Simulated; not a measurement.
# What a trial cell of TlIr relaxes into

The calculation used DFT PBE, scalar-relativistic, plane waves, PAW. Cutoff 420 eV, Γ-centred k mesh, Gaussian smearing, no spin polarisation in the final step.

The start puts TlIr on the zinc blende structure type (F-43m, No. 216), with Tl in place of Zn, Ir in place of S, at a guessed volume.

```xyz
2
Lattice="0.0000 2.8740 2.8740 2.8740 0.0000 2.8740 2.8740 2.8740 0.0000" Properties=species:S:1:pos:R:3 pbc="T T T"
Tl    0.0000    0.0000    0.0000
Ir    4.3110    4.3110    4.3110
```

Cell and atoms relax at zero pressure; the relaxation can't lower the symmetry of the start. After a coarse first stage the cell is made exact in the group found at 0.06 Å.

Energies over the elements count from the elements' standard structures at the same level, with no empirical corrections.

Question: What does it relax into?

Answer: It keeps F-43m (No. 216). The result has the zinc blende structure. Conventional cell: a = 6.166 Å. Around Tl lie 4 Ir at 2.67 Å; Ir is coordinated by 4 Tl at 2.67 Å.

```xyz
2
Lattice="0.0000 3.0828 3.0828 3.0828 0.0000 3.0828 3.0828 3.0828 0.0000" Properties=species:S:1:pos:R:3 pbc="T T T"
Tl    0.0000    0.0000    0.0000
Ir    4.6242    4.6242    4.6242
```

Question: What are its volume, energy, density and gap?

Answer: The volume per atom is 29.30 Å³ and the density is 11.24 g/cm³. The energy over the elements is 1.39 eV/atom and the gap on the 16×16×16 mesh is 0 eV (a metal).

The final run used a 16×16×16 mesh on its 2-atom cell and 0.10 eV smearing. For metals, differences of a few meV/atom aren't resolved. Spin–orbit coupling is left out. A structure relaxed within its symmetry needn't be a true minimum.

Cost: 4 runs of about 1.6 core-minutes in all, on AMD EPYC 7R43 (Zen 3) (shared hosts).